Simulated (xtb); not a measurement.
# C4H6F2 (SMILES FC(F)C1CC1): GFN0-xTB

Aim: the vertical singlet–triplet gap of C4H6F2 at GFN0-xTB, from 2 runs. 

The results are computed with xtb 6.7.1.

12 further runs of the same task are left out: 12 set aside as unsound or not needed.

## (1) The structure to begin with

C4H6F2: 12 atoms, total charge 0, spin state singlet. SMILES: `FC(F)C1CC1`. The coordinates come from a GFN2-xTB relaxation. This is one conformer, not always the lowest.

Bond lengths: F1–C2 1.359 Å, C2–F3 1.359 Å, C2–C4 1.500 Å, C4–C5 1.500 Å, C4–C6 1.500 Å, C5–C6 1.494 Å, C2–H7 1.101 Å, C4–H8 1.082 Å, C5–H9 1.078 Å, C5–H10 1.079 Å, C6–H11 1.079 Å, C6–H12 1.078 Å. Some angles: F1–C2–F3 105.6°, F1–C2–C4 111.1°, F3–C2–C4 111.2°, C2–C4–C5 118.8°, C2–C4–C6 118.9°, C5–C4–C6 59.7°, C4–C5–C6 60.1°, C4–C6–C5 60.1°, F1–C2–H7 107.6°, F3–C2–H7 107.5°.

## (2) Energy and gradient at GFN0-xTB

Input file coord:

```
$coord
      1.084740590058     -4.421618980922      0.521942355622  f
      1.815837833153     -1.980773129310      0.198156681428  c
      3.904022995387     -1.685201066158      1.664395181525  f
     -0.239447197251     -0.186893913725      0.969429501933  c
     -0.242376272745      2.434458577310     -0.111172587912  c
     -2.190419345576      0.567409166180     -0.944352836259  c
      2.405696945694     -1.760109809738     -1.785375448024  h
     -0.823372569761     -0.444936016043      2.912786053976  h
     -0.807536664836      3.964059594366      1.111007783190  h
      1.245707461353      2.932854945419     -1.413779702878  h
     -2.042850632504     -0.218263367394     -2.820888672535  h
     -4.110022040232      0.799032897276     -0.302148310066  h
$end
```

Started as:

```bash
xtb --json --grad --gfn0 --chrg 0 -u 0 -- coord > out.txt 2> xtb.err
```

Output, cut to the lines that bear on the results:

```text
* xtb version 6.7.1
[...]
[WARNING] Please study the warnings concerning your input carefully
-1- prog_main_parseArguments: The use of '--gfn0' is discouraged, please use '--gfn 0' next time
########################################################################
[...]
          :  # basis functions                  36          :
[...]
          :  # electrons                        36          :
[...]
 Zeroth order Hamiltonian       ...        0 min,  0.000 sec ( 13.966%)
[...]
         ::                     SUMMARY                     ::
         :::::::::::::::::::::::::::::::::::::::::::::::::::::
         :: total energy             -19.486634182334 Eh    ::
         :: gradient norm              0.022589329079 Eh/a0 ::
         :: HOMO-LUMO gap              7.532802453387 eV    ::
         ::.................................................::
         :: H0 energy                -19.605948729858 Eh    ::
         :: repulsion energy           0.207927982925 Eh    ::
         :: electrostat energy        -0.060577320950 Eh    ::
         :: -> Gsolv                   0.000000000000 Eh    ::
         ::    -> Gsasa                0.000000000000 Eh    ::
         ::    -> Gshift               0.000000000000 Eh    ::
         :: dispersion energy         -0.002829002824 Eh    ::
         :: short-range corr.         -0.025207111627 Eh    ::
         :: add. restraining           0.000000000000 Eh    ::
         :: total charge              -0.000000000000 e     ::
         :::::::::::::::::::::::::::::::::::::::::::::::::::::
[...]
        18        2.0000           -0.4248655             -11.5612 (HOMO)
        19                         -0.1480401              -4.0284 (LUMO)
[...]
     #   Z          covCN         q      C6AA      α(0)
     1   9 f        0.787    -0.253    11.851     3.966
     2   6 c        3.469     0.407    17.940     6.392
     3   9 f        0.787    -0.253    11.851     3.965
     4   6 c        3.859    -0.098    25.001     7.199
     5   6 c        3.807    -0.176    26.779     7.457
     6   6 c        3.807    -0.177    26.798     7.459
     7   1 h        0.923     0.004     2.985     2.702
     8   1 h        0.925     0.108     1.715     2.048
     9   1 h        0.926     0.111     1.684     2.030
    10   1 h        0.926     0.108     1.711     2.045
    11   1 h        0.926     0.108     1.713     2.047
    12   1 h        0.926     0.112     1.683     2.029
[...]
     #   Z sym  total        # sym  WBO       # sym  WBO       # sym  WBO
 ---------------------------------------------------------------------------
     1   9 f    0.990 --     2 c    0.890
     2   6 c    3.764 --     4 c    1.002     7 h    0.960     1 f    0.890
                             3 f    0.890
     3   9 f    0.989 --     2 c    0.890
     4   6 c    3.946 --     2 c    1.002     8 h    0.974     6 c    0.974
                             5 c    0.974
     5   6 c    3.949 --     6 c    0.997     9 h    0.982    10 h    0.980
                             4 c    0.974
     6   6 c    3.949 --     5 c    0.997    12 h    0.982    11 h    0.980
                             4 c    0.974
     7   1 h    1.026 --     2 c    0.960
     8   1 h    0.987 --     4 c    0.974
     9   1 h    0.986 --     5 c    0.982
[...]
          | TOTAL ENERGY              -19.486634182334 Eh   |
          | GRADIENT NORM               0.022589329079 Eh/α |
          | HOMO-LUMO GAP               7.532802453387 eV   |
           -------------------------------------------------
[...]
```

Standard error:

```text
normal termination of xtb
```

Wall time 0.03 s (1 thread of Intel Xeon 6975P-C (Granite Rapids), shared host).

## (3) The triplet at the same level

Input file xtb.inp:

```
$chrg 0
$spin 2
$end
```

coord is that of step 2.

Started as:

```bash
xtb coord --json --grad --gfn 0 -I xtb.inp > run.log 2> xtb.err
```

Output, cut to the lines that bear on the results:

```text
* xtb version 6.7.1
[...]
          :  # basis functions                  36          :
[...]
          :  # electrons                        36          :
[...]
 Zeroth order Hamiltonian       ...        0 min,  0.000 sec ( 13.571%)
[...]
         ::                     SUMMARY                     ::
         :::::::::::::::::::::::::::::::::::::::::::::::::::::
         :: total energy             -19.209874524715 Eh    ::
         :: gradient norm              0.043656513479 Eh/a0 ::
         :: HOMO-LUMO gap              0.181845748229 eV    ::
         ::.................................................::
         :: H0 energy                -19.329189072239 Eh    ::
         :: repulsion energy           0.207927982925 Eh    ::
         :: electrostat energy        -0.060577320950 Eh    ::
         :: -> Gsolv                   0.000000000000 Eh    ::
         ::    -> Gsasa                0.000000000000 Eh    ::
         ::    -> Gshift               0.000000000000 Eh    ::
         :: dispersion energy         -0.002829002824 Eh    ::
         :: short-range corr.         -0.025207111627 Eh    ::
         :: add. restraining           0.000000000000 Eh    ::
         :: total charge              -0.000000000000 e     ::
         :::::::::::::::::::::::::::::::::::::::::::::::::::::
[...]
        19        0.9712           -0.1480401              -4.0284 (HOMO)
        20        0.0288           -0.1413574              -3.8465 (LUMO)
[...]
          | TOTAL ENERGY              -19.209874524715 Eh   |
          | GRADIENT NORM               0.043656513479 Eh/α |
          | HOMO-LUMO GAP               0.181845748229 eV   |
           -------------------------------------------------
[...]
```

Standard error:

```text
normal termination of xtb
```

Wall time 0.03 s (1 thread of Intel Xeon 6975P-C (Granite Rapids), shared host).

## (4) What came out

At GFN0-xTB:

```
                                        quantity         value
                           singlet: total energy  -19.48663 Eh
                          singlet: dipole moment        2.78 D
                            singlet: HOMO energy     -11.56 eV
                            singlet: LUMO energy      -4.03 eV
                          singlet: HOMO–LUMO gap       7.53 eV
                      singlet: dispersion energy  -7.43 kJ/mol
               singlet: largest force on an atom    0.538 eV/Å
         singlet: mean polarisability (D4 model)    49.3 bohr³
                           triplet: total energy  -19.20987 Eh
                          triplet: dipole moment       11.99 D
            triplet: HOMO energy (partly filled)      -4.03 eV
                            triplet: LUMO energy      -3.85 eV
                      triplet: dispersion energy  -7.43 kJ/mol
               triplet: largest force on an atom    1.099 eV/Å
         triplet: mean polarisability (D4 model)    49.3 bohr³
vertical energy of the triplet above the singlet      7.531 eV
```

**Reading.** The method runs without spin polarisation, so open shells lack the exchange term that lowers high spin: such gaps come out too high and can have the wrong sign. The largest force (singlet) is 0.54 eV/Å: the shape isn't a stationary point for this species at this level. At this shape the triplet lies 7.53 eV (174 kcal/mol) above the singlet.
